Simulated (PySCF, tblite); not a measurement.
# C4H10S: protonation

What do calculations give for the protonation of C4H10S (`CC(C)CS`)?

Programs: tblite 0.8.0 and PySCF 2.14.0, with routines of our own; each step states its level. All values are computed. Atoms count from 0.

## 1. The system as given

15 atoms, charge 0, multiplicity 1; geometry from: start built from the parent or by distance geometry.

## 2. Geometry optimisation with GFN2-xTB

What the job is given:

```
{"job": {"kind": "relax", "xc": "GFN2-xTB", "basis": "xTB"}, "charge": 0, "multiplicity": 1}
C     -1.041800     0.693900    -1.018900
C     -0.055500     0.325100     0.046400
C     -0.760700    -0.345700     1.246700
C      1.030800    -0.581100    -0.557500
S      2.423500    -0.905800     0.603100
H     -1.577800    -0.185700    -1.422100
H     -1.819200     1.383100    -0.623400
H     -0.551900     1.221300    -1.840700
H      0.431300     1.237100     0.424000
H     -1.245700    -1.289900     0.950300
H     -0.110200    -0.539200     2.075000
H     -1.582200     0.309900     1.615500
H      1.436100    -0.136800    -1.425800
H      0.612200    -1.564400    -0.831500
H      2.802400     0.394300     0.715000
```

Run with:

```
OMP_NUM_THREADS=1 python redox_run.py task.json out
```

One launch serves the whole session: the jobs run in the order shown.

The program printed:

```text
step      E/eV     max force
  0    -460.03889    1.430
  1    -460.11841    0.379
  2    -460.12526    0.216
  3    -460.13096    0.178
  4    -460.13339    0.144
  5    -460.13601    0.107
  6    -460.13709    0.109
  7    -460.13821    0.081
  8    -460.13910    0.075
  9    -460.13985    0.057
 10    -460.14045    0.067
 11    -460.14111    0.065
 12    -460.14188    0.076
 13    -460.14261    0.068
 14    -460.14315    0.055
 15    -460.14354    0.044
 16    -460.14385    0.042
 17    -460.14406    0.038
 18    -460.14419    0.025
 19    -460.14426    0.020
 20    -460.14432    0.021
 21    -460.14440    0.027
 22    -460.14450    0.029
 23    -460.14464    0.028
 24    -460.14482    0.036
 25    -460.14502    0.038
 26    -460.14520    0.033
 27    -460.14536    0.031
 28    -460.14552    0.032
 29    -460.14569    0.040
 30    -460.14583    0.034
 31    -460.14591    0.019
 32    -460.14597    0.018
 33    -460.14603    0.022
 34    -460.14610    0.031
 35    -460.14618    0.027
 36    -460.14623    0.019
 37    -460.14627    0.017
 38    -460.14632    0.020
 39    -460.14636    0.025
 40    -460.14641    0.020
 41    -460.14646    0.016
 42    -460.14649    0.012
 43    -460.14650    0.012
 44    -460.14651    0.007
```

Step by step: (not every step is listed)

```csv
step,energy from step 0 (eV),largest force (eV/Å)
0,0.0000,1.4302
1,-0.0795,0.3794
2,-0.0864,0.2165
3,-0.0921,0.1782
4,-0.0945,0.1436
5,-0.0971,0.1068
6,-0.0982,0.1094
7,-0.0993,0.0812
8,-0.1002,0.0751
11,-0.1022,0.0646
14,-0.1043,0.0550
17,-0.1052,0.0376
20,-0.1054,0.0209
23,-0.1058,0.0283
26,-0.1063,0.0332
29,-0.1068,0.0400
32,-0.1071,0.0185
35,-0.1073,0.0272
38,-0.1074,0.0201
39,-0.1075,0.0246
40,-0.1075,0.0196
41,-0.1076,0.0161
42,-0.1076,0.0117
43,-0.1076,0.0124
44,-0.1076,0.0066
```

Distances of close pairs at the start and the end, largest changes first:

```
  bond  before (Å)  after (Å)  change (Å)
C3–H12       1.056      1.091      +0.034
 C0–C1       1.498      1.528      +0.030
S4–H14       1.359      1.332      -0.027
C2–H11       1.114      1.087      -0.027
 C0–H6       1.112      1.087      -0.024
 C1–C2       1.545      1.525      -0.020
 C0–H5       1.106      1.088      -0.018
C2–H10       1.071      1.088      +0.017
```

The end geometry stands in the next job.

## 3. Vibrational analysis with GFN2-xTB

What the job is given:

```
{"job": {"kind": "ir", "xc": "GFN2-xTB", "basis": "xTB"}, "charge": 0, "multiplicity": 1}
C     -1.071517     0.695472    -1.037003
C     -0.063063     0.340053     0.054241
C     -0.758598    -0.337183     1.230831
C      1.018406    -0.562446    -0.532368
S      2.382748    -0.906095     0.631691
H     -1.551538    -0.204320    -1.415958
H     -1.840154     1.352994    -0.638237
H     -0.583990     1.201552    -1.867562
H      0.410543     1.264037     0.408572
H     -1.280180    -1.231751     0.896492
H     -0.033661    -0.625456     1.988529
H     -1.482099     0.336609     1.683051
H      1.456559    -0.124129    -1.429713
H      0.611320    -1.542670    -0.780332
H      2.776397     0.359311     0.763942
```

The program printed:

```text
mode    cm-1     km/mol
  1      92.7      2.31
  2     199.6     10.63
  3     200.8      0.32
  4     204.3     30.22
  5     239.0      1.53
  6     329.8      0.31
  7     399.5      1.36
  8     438.5      2.71
  9     724.7      1.11
 10     785.2      3.57
 11     868.8      5.75
 12     919.2      2.63
 13     950.3      2.40
 14     980.1      5.83
 15     988.4      0.75
 16    1097.4      9.09
 17    1142.8      2.77
 18    1184.4      8.18
 19    1214.9      1.64
 20    1246.2     11.58
 21    1321.8      0.56
 22    1333.7      5.17
 23    1409.1      7.23
 24    1421.9      6.43
 25    1446.9      0.26
 26    1493.9      0.32
 27    1495.8      2.66
 28    1503.7      2.70
 29    1505.7      5.37
 30    2431.2    133.78
 31    2916.2     40.86
 32    2974.2     20.07
 33    3001.9      9.81
 34    3027.8     11.27
 35    3031.6     27.64
 36    3034.2     66.38
 37    3037.6     12.59
 38    3042.2     42.92
 39    3043.8     35.69
ZPE 339.021  H(298)-E 360.664  G(298)-E 258.152 kJ/mol  S 343.83 J/(mol K)
```

The strongest bands and the atoms that carry them (share of the mass-weighted mode):

| cm⁻¹ | km/mol | atoms |
| --- | --- | --- |
| 204 | 30.2 | H14 45 %, S4 17 % |
| 2431 | 133.8 | H14 97 % |
| 2916 | 40.9 | H8 92 % |
| 2974 | 20.1 | H12 92 % |
| 3032 | 27.6 | H7 44 %, H9 28 % |
| 3034 | 66.4 | H5 52 %, H9 28 %, H6 11 % |
| 3042 | 42.9 | H6 45 %, H10 37 % |
| 3044 | 35.7 | H11 55 %, H10 19 %, H6 16 % |

## 4. Optimising the geometry at PBE0-D3(BJ)/def2-SVP

Settings changed since step 3:

```diff
@@ -1,2 +1,2 @@
-{"job": {"kind": "ir", "xc": "GFN2-xTB", "basis": "xTB"}, "charge": 0, "multiplicity": 1}
+{"job": {"xc": "PBE0", "basis": "def2-SVP", "d3": "d3bj", "grid": 1, "kind": "geom"}, "charge": 0, "multiplicity": 1}
 C     -1.071517     0.695472    -1.037003
```

The program printed:

```text
step   0  E = -556.07670714  max force = 0.013267
step   1  E = -556.07840334  max force = 0.003263
step   2  E = -556.07845047  max force = 0.000225
step   3  E = -556.07845179  max force = 0.000129
optimisation converged
```

It took 30 s on 1 thread of Arm Neoverse V1, shared host.

Along the way:

| step | energy from step 0 (eV) | largest force component (eV/Å) |
| --- | --- | --- |
| 0 | 0.0000 | 0.6822 |
| 1 | -0.0462 | 0.1678 |
| 2 | -0.0474 | 0.0116 |
| 3 | -0.0475 | 0.0066 |

Close pairs (by a distance rule), those that changed most:

```
  bond  before (Å)  after (Å)  change (Å)
S4–H14       1.332      1.351      +0.019
 C2–H9       1.088      1.103      +0.015
 C0–H5       1.088      1.103      +0.015
 C0–H6       1.087      1.101      +0.014
C2–H11       1.087      1.101      +0.013
 C0–H7       1.088      1.101      +0.013
C3–H13       1.090      1.103      +0.013
C2–H10       1.088      1.100      +0.012
```

The end geometry stands in the next job.

```csv
at the end point,value
point group (found at 0.08 Å tolerance),C1
"rotational constants (GHz, main isotopes)","7.387, 2.114, 1.781"
dipole moment (D),1.62
```

## 5. Harmonic vibrations (C₄H₁₀S): PBE0-D3(BJ)/def2-SVP

What the job is given:

```
{"job": {"xc": "PBE0", "basis": "def2-SVP", "d3": "d3bj", "grid": 2, "kind": "hessian"}, "charge": 0, "multiplicity": 1}
C     -1.080953     0.669579    -1.044867
C     -0.078606     0.331087     0.054398
C     -0.760401    -0.316319     1.251831
C      1.036887    -0.543205    -0.518137
S      2.405952    -0.925407     0.617974
H     -1.565514    -0.243355    -1.429430
H     -1.875044     1.331196    -0.666209
H     -0.597922     1.176073    -1.895214
H      0.387864     1.275534     0.392555
H     -1.279931    -1.241424     0.950008
H     -0.027325    -0.579375     2.028309
H     -1.509322     0.358266     1.693885
H      1.449541    -0.094418    -1.435005
H      0.635229    -1.530111    -0.803639
H      2.848149     0.343717     0.755152
```

The program printed:

```text
coarse grid: 12168 points
cycle   1  E = -555.9862223476  dE =  1.847e-01  |g| = 3.262e-01  |ddm| = 3.636e+00
cycle   2  E = -555.9862101907  dE =  1.216e-05  |g| = 3.452e-01  |ddm| = 7.980e-01
cycle   3  E = -556.0185639841  dE = -3.235e-02  |g| = 3.393e-02  |ddm| = 3.866e-01
cycle   4  E = -556.0188152504  dE = -2.513e-04  |g| = 1.651e-02  |ddm| = 8.665e-02
cycle   5  E = -556.0188856725  dE = -7.042e-05  |g| = 4.413e-03  |ddm| = 2.628e-02
cycle   6  E = -556.0188904205  dE = -4.748e-06  |g| = 8.600e-04  |ddm| = 4.987e-03
final grid: 110304 points
cycle   7  E = -556.0784327402  dE = -2.437e-05  |g| = 7.988e-03  |ddm| = 2.902e-02
cycle   8  E = -556.0784233492  dE =  9.391e-06  |g| = 9.905e-03  |ddm| = 2.102e-02
cycle   9  E = -556.0784499462  dE = -2.660e-05  |g| = 7.031e-04  |ddm| = 1.259e-02
cycle  10  E = -556.0784500742  dE = -1.279e-07  |g| = 1.644e-04  |ddm| = 9.968e-04
cycle  11  E = -556.0784500807  dE = -6.569e-09  |g| = 3.456e-05  |ddm| = 1.800e-04
cycle  12  E = -556.0784500810  dE = -2.685e-10  |g| = 1.269e-05  |ddm| = 4.901e-05
cycle  13  E = -556.0784500810  dE = -4.184e-11  |g| = 1.770e-06  |ddm| = 1.729e-05
converged SCF energy = -556.0784500810

mode    cm-1
  1     111.0
  2     212.4
  3     224.3
  4     236.4
  5     265.7
  6     337.4
  7     412.9
  8     428.2
  9     722.9
 10     792.8
 11     854.6
 12     926.0
 13     936.3
 14     968.6
 15     976.7
 16    1126.9
 17    1152.7
 18    1197.6
 19    1243.5
 20    1268.5
 21    1341.9
 22    1359.5
 23    1389.7
 24    1397.8
 25    1437.5
 26    1458.3
 27    1464.0
 28    1472.6
 29    1483.5
 30    2707.2
 31    3037.4
 32    3045.3
 33    3048.7
 34    3071.1
 35    3133.0
 36    3136.7
 37    3140.4
 38    3148.2
 39    3161.6
ZPE 345.901  H(298)-E 367.053  G(298)-E 265.702 kJ/mol  S 339.93 J/(mol K)
```

Run time: 5.5 min. Hardware: 1 thread of Arm Neoverse V1, shared host; peak memory 1.7 GiB.

Zero-point energy 345.90 kJ/mol (xTB gave 339.02).

## 6. Single point (C₄H₁₀S): wB97X-D3(BJ)/def2-TZVP

Geometry: PBE0-D3(BJ)/def2-SVP.

Settings changed since step 5:

```diff
@@ -1,2 +1,2 @@
-{"job": {"xc": "PBE0", "basis": "def2-SVP", "d3": "d3bj", "grid": 2, "kind": "hessian"}, "charge": 0, "multiplicity": 1}
+{"job": {"kind": "sp", "xc": "wB97X", "basis": "def2-TZVP", "d3": "d3bj", "grid": 2}, "charge": 0, "multiplicity": 1}
 C     -1.080953     0.669579    -1.044867
```

The program printed:

```text
coarse grid: 12168 points
cycle   1  E = -556.8087579753  dE =  4.223e-01  |g| = 2.732e-01  |ddm| = 2.570e+00
cycle   2  E = -556.8287091066  dE = -1.995e-02  |g| = 1.599e-01  |ddm| = 4.012e-01
cycle   3  E = -556.8345091027  dE = -5.800e-03  |g| = 3.882e-02  |ddm| = 1.467e-01
cycle   4  E = -556.8349312100  dE = -4.221e-04  |g| = 1.158e-02  |ddm| = 4.619e-02
cycle   5  E = -556.8349739049  dE = -4.269e-05  |g| = 3.704e-03  |ddm| = 1.736e-02
cycle   6  E = -556.8349788406  dE = -4.936e-06  |g| = 9.291e-04  |ddm| = 6.681e-03
final grid: 110304 points
cycle   7  E = -556.8255353760  dE = -4.605e-05  |g| = 3.473e-03  |ddm| = 3.176e-02
cycle   8  E = -556.8255368435  dE = -1.467e-06  |g| = 2.676e-03  |ddm| = 5.016e-03
cycle   9  E = -556.8255384663  dE = -1.623e-06  |g| = 2.576e-04  |ddm| = 1.949e-03
cycle  10  E = -556.8255384909  dE = -2.456e-08  |g| = 1.372e-04  |ddm| = 6.017e-04
cycle  11  E = -556.8255384960  dE = -5.118e-09  |g| = 2.390e-05  |ddm| = 1.534e-04
converged SCF energy = -556.8255384960
```

Run time: 13 s. Hardware: 1 thread of Arm Neoverse V1, shared host; peak memory 0.73 GiB.

## 7. Optimising the geometry with GFN2-xTB

This step treats C4H11S+, `CC(C)C[SH2+]`.

What the job is given:

```
{"job": {"kind": "relax", "xc": "GFN2-xTB", "basis": "xTB"}, "charge": 1, "multiplicity": 1}
C     -1.064700     0.663500    -1.050100
C     -0.089300     0.339700     0.031400
C     -0.743000    -0.323900     1.255000
C      1.034400    -0.528600    -0.538700
S      2.402700    -0.929200     0.629300
H     -1.576500    -0.245100    -1.438200
H     -1.874600     1.337000    -0.677200
H     -0.586500     1.185100    -1.890200
H      0.396900     1.268700     0.391300
H     -1.289300    -1.244100     0.955300
H     -0.034200    -0.583300     2.021400
H     -1.517800     0.351600     1.693800
H      1.438400    -0.092100    -1.418400
H      0.642600    -1.532000    -0.812500
H      2.840700     0.360600     0.755700
H      3.242000    -1.186700    -0.421900
```

The program printed:

```text
step      E/eV     max force
  0    -461.27450    1.737
  1    -461.39005    0.401
  2    -461.40173    0.290
  3    -461.41285    0.257
  4    -461.41767    0.232
  5    -461.42450    0.163
  6    -461.42812    0.160
  7    -461.43159    0.135
  8    -461.43419    0.121
  9    -461.43637    0.106
 10    -461.43779    0.086
 11    -461.43868    0.069
 12    -461.43929    0.075
 13    -461.43981    0.061
 14    -461.44033    0.063
 15    -461.44087    0.059
 16    -461.44138    0.051
 17    -461.44188    0.064
 18    -461.44238    0.065
 19    -461.44288    0.069
 20    -461.44333    0.061
 21    -461.44374    0.053
 22    -461.44415    0.061
 23    -461.44459    0.052
 24    -461.44493    0.037
 25    -461.44513    0.033
 26    -461.44526    0.032
 27    -461.44540    0.031
 28    -461.44555    0.036
 29    -461.44569    0.029
 30    -461.44579    0.027
 31    -461.44590    0.026
 32    -461.44603    0.037
 33    -461.44617    0.035
 34    -461.44629    0.025
 35    -461.44637    0.021
 36    -461.44644    0.028
 37    -461.44652    0.033
 38    -461.44661    0.031
 39    -461.44671    0.026
 40    -461.44682    0.027
 41    -461.44699    0.038
 42    -461.44721    0.045
 43    -461.44748    0.041
 44    -461.44780    0.036
 45    -461.44814    0.041
 46    -461.44850    0.052
 47    -461.44882    0.043
 48    -461.44907    0.036
 49    -461.44924    0.032
 50    -461.44935    0.027
 51    -461.44944    0.026
 52    -461.44949    0.017
 53    -461.44952    0.011
 54    -461.44953    0.009
```

Along the way: (not every step is listed)

```csv
step,energy from step 0 (eV),largest force (eV/Å)
0,0.0000,1.7373
1,-0.1155,0.4008
2,-0.1272,0.2902
3,-0.1384,0.2571
4,-0.1432,0.2318
5,-0.1500,0.1627
6,-0.1536,0.1604
7,-0.1571,0.1346
8,-0.1597,0.1209
12,-0.1648,0.0752
16,-0.1669,0.0514
20,-0.1688,0.0608
24,-0.1704,0.0370
28,-0.1711,0.0364
32,-0.1715,0.0369
36,-0.1719,0.0277
40,-0.1723,0.0274
44,-0.1733,0.0364
48,-0.1746,0.0365
49,-0.1747,0.0321
50,-0.1748,0.0269
51,-0.1749,0.0261
52,-0.1750,0.0174
53,-0.1750,0.0112
54,-0.1750,0.0095
```

Distances of close pairs at the start and the end, largest changes first:

```csv
bond,before (Å),after (Å),change (Å)
C0–C1,1.492,1.529,+0.037
C2–H11,1.118,1.086,-0.032
C0–H6,1.117,1.086,-0.032
C3–H12,1.062,1.088,+0.026
C0–H5,1.113,1.087,-0.026
C2–H9,1.111,1.087,-0.024
C3–H13,1.111,1.091,-0.021
S4–H15,1.370,1.352,-0.018
```

The next job starts from the end point, and lists it.

## 8. Harmonic vibrations with GFN2-xTB

What the job is given:

```
{"job": {"kind": "ir", "xc": "GFN2-xTB", "basis": "xTB"}, "charge": 1, "multiplicity": 1}
C     -1.116975     0.659031    -1.049807
C     -0.062272     0.366556     0.017212
C     -0.679823    -0.308421     1.236137
C      0.999443    -0.525521    -0.618813
S      2.296990    -0.995193     0.618678
H     -1.598380    -0.257771    -1.379325
H     -1.879905     1.312902    -0.638601
H     -0.677674     1.153483    -1.912113
H      0.398808     1.312744     0.321000
H     -1.150854    -1.248345     0.959834
H      0.066058    -0.504967     2.006551
H     -1.441547     0.331835     1.670663
H      1.487531    -0.039954    -1.461751
H      0.559587    -1.470009    -0.941525
H      2.708453     0.262214     0.906216
H      3.312345    -1.207436    -0.248467
```

The program printed:

```text
mode    cm-1     km/mol
  1      89.6      3.64
  2     136.0     41.77
  3     190.1      1.53
  4     203.2      0.63
  5     235.8      0.20
  6     321.2      4.19
  7     386.1      1.61
  8     434.0      3.89
  9     655.6      9.46
 10     714.5     12.01
 11     743.1      7.81
 12     874.2      6.96
 13     892.5      4.06
 14     952.2      3.99
 15     968.6      4.57
 16     983.2      1.09
 17    1065.9      3.65
 18    1084.5      1.41
 19    1140.1      0.79
 20    1165.8      9.61
 21    1199.7      5.22
 22    1216.4     13.14
 23    1296.5      1.89
 24    1320.4      9.52
 25    1404.5     14.42
 26    1414.1     16.99
 27    1429.9      7.36
 28    1472.7      0.26
 29    1482.7      7.47
 30    1485.9      9.20
 31    1496.2     20.28
 32    2281.3     35.76
 33    2299.6     40.31
 34    2937.5     24.28
 35    3006.5      1.14
 36    3006.9     53.47
 37    3018.8      0.10
 38    3051.3      4.00
 39    3053.4     10.08
 40    3056.1     23.53
 41    3069.0      1.41
 42    3074.6      2.32
ZPE 360.735  H(298)-E 383.317  G(298)-E 278.922 kJ/mol  S 350.14 J/(mol K)
```

The strongest bands and the atoms that carry them (share of the mass-weighted mode):

| cm⁻¹ | km/mol | atoms |
| --- | --- | --- |
| 136 | 41.8 | H15 44 %, H14 43 % |
| 1414 | 17.0 | H6 19 %, H5 19 %, H7 19 %, C0 13 % |
| 1496 | 20.3 | H11 39 %, H9 18 %, H10 17 %, H6 11 % |
| 2281 | 35.8 | H14 84 %, H15 13 % |
| 2300 | 40.3 | H15 84 %, H14 13 % |
| 2938 | 24.3 | H8 92 % |
| 3007 | 53.5 | H10 92 % |
| 3056 | 23.5 | H5 65 %, H9 24 % |

## 9. Geometry optimisation at PBE0-D3(BJ)/def2-SVP

This step treats C₄H₁₁S+, `CC(C)C[SH2+]`.

Settings changed since step 8:

```diff
@@ -1,2 +1,2 @@
-{"job": {"kind": "ir", "xc": "GFN2-xTB", "basis": "xTB"}, "charge": 1, "multiplicity": 1}
+{"job": {"xc": "PBE0", "basis": "def2-SVP", "d3": "d3bj", "grid": 1, "kind": "geom"}, "charge": 1, "multiplicity": 1}
 C     -1.116975     0.659031    -1.049807
```

The program printed:

```text
step   0  E = -556.39084809  max force = 0.010537
step   1  E = -556.39273165  max force = 0.002413
step   2  E = -556.39278209  max force = 0.000330
step   3  E = -556.39278434  max force = 0.000196
optimisation converged
```

It took 25 s on 1 thread of Arm Neoverse V1, shared host.

Relaxation path:

```
step  energy from step 0 (eV)  largest force component (eV/Å)
   0                   0.0000                          0.5418
   1                  -0.0513                          0.1241
   2                  -0.0526                          0.0170
   3                  -0.0527                          0.0101
```

Distances of close pairs at the start and the end, largest changes first:

```
  bond  before (Å)  after (Å)  change (Å)
 C2–H9       1.087      1.102      +0.015
 C0–H5       1.087      1.101      +0.014
 C0–H6       1.086      1.099      +0.013
 C0–H7       1.087      1.100      +0.013
C2–H10       1.090      1.103      +0.013
C2–H11       1.086      1.099      +0.013
C3–H13       1.091      1.102      +0.012
C3–H12       1.088      1.099      +0.010
```

The next job starts from the end point, and lists it.

| at the end point | value |
| --- | --- |
| point group (found at 0.08 Å tolerance) | C1 |
| rotational constants (GHz, main isotopes) | 7.203, 2.136, 1.783 |

## 10. Harmonic vibrations (C4H11S+): PBE0-D3(BJ)/def2-SVP

What the job is given:

```
{"job": {"xc": "PBE0", "basis": "def2-SVP", "d3": "d3bj", "grid": 2, "kind": "hessian"}, "charge": 1, "multiplicity": 1}
C     -1.137039     0.654226    -1.041225
C     -0.081259     0.354238     0.022013
C     -0.680527    -0.316250     1.252496
C      1.000969    -0.493581    -0.638503
S      2.303243    -0.963770     0.583774
H     -1.639612    -0.267052    -1.374703
H     -1.904722     1.319622    -0.621746
H     -0.707348     1.154694    -1.921500
H      0.379854     1.313839     0.320885
H     -1.136680    -1.285967     0.997001
H      0.056042    -0.487721     2.055973
H     -1.468273     0.317831     1.682307
H      1.500537     0.013131    -1.475674
H      0.615021    -1.470353    -0.973625
H      2.793560     0.270365     0.879178
H      3.324713    -1.279491    -0.256465
```

The program printed:

```text
coarse grid: 12792 points
cycle   1  E = -556.2892872200  dE =  5.219e-01  |g| = 3.697e-01  |ddm| = 3.673e+00
cycle   2  E = -556.2910162445  dE = -1.729e-03  |g| = 3.866e-01  |ddm| = 1.175e+00
cycle   3  E = -556.3331497998  dE = -4.213e-02  |g| = 4.344e-02  |ddm| = 5.242e-01
cycle   4  E = -556.3335845710  dE = -4.348e-04  |g| = 1.659e-02  |ddm| = 6.088e-02
cycle   5  E = -556.3336492394  dE = -6.467e-05  |g| = 4.868e-03  |ddm| = 2.054e-02
cycle   6  E = -556.3336553825  dE = -6.143e-06  |g| = 8.867e-04  |ddm| = 5.834e-03
final grid: 115672 points
cycle   7  E = -556.3927985213  dE = -2.401e-05  |g| = 7.831e-03  |ddm| = 2.725e-02
cycle   8  E = -556.3927909498  dE =  7.572e-06  |g| = 9.453e-03  |ddm| = 1.824e-02
cycle   9  E = -556.3928151671  dE = -2.422e-05  |g| = 5.963e-04  |ddm| = 1.047e-02
cycle  10  E = -556.3928152590  dE = -9.189e-08  |g| = 1.508e-04  |ddm| = 8.089e-04
cycle  11  E = -556.3928152645  dE = -5.493e-09  |g| = 3.091e-05  |ddm| = 1.624e-04
cycle  12  E = -556.3928152647  dE = -2.203e-10  |g| = 1.126e-05  |ddm| = 4.270e-05
cycle  13  E = -556.3928152647  dE = -3.047e-11  |g| = 1.678e-06  |ddm| = 1.347e-05
converged SCF energy = -556.3928152647

mode    cm-1
  1      97.1
  2     161.3
  3     204.0
  4     231.0
  5     259.4
  6     327.7
  7     391.5
  8     424.6
  9     647.6
 10     728.8
 11     789.0
 12     876.2
 13     904.8
 14     931.7
 15     964.8
 16     976.7
 17    1118.3
 18    1159.2
 19    1171.9
 20    1194.2
 21    1233.8
 22    1274.1
 23    1341.8
 24    1366.7
 25    1396.9
 26    1411.2
 27    1433.2
 28    1449.5
 29    1464.4
 30    1477.4
 31    1480.7
 32    2645.8
 33    2668.2
 34    3049.5
 35    3050.8
 36    3064.9
 37    3095.3
 38    3137.3
 39    3163.0
 40    3174.7
 41    3176.3
 42    3186.8
ZPE 372.647  H(298)-E 394.707  G(298)-E 291.518 kJ/mol  S 346.10 J/(mol K)
```

Run time: 6.3 min. Hardware: 1 thread of Arm Neoverse V1, shared host; peak memory 1.9 GiB.

Zero-point energy 372.65 kJ/mol (xTB gave 360.74).

[end of part 1 of 2]
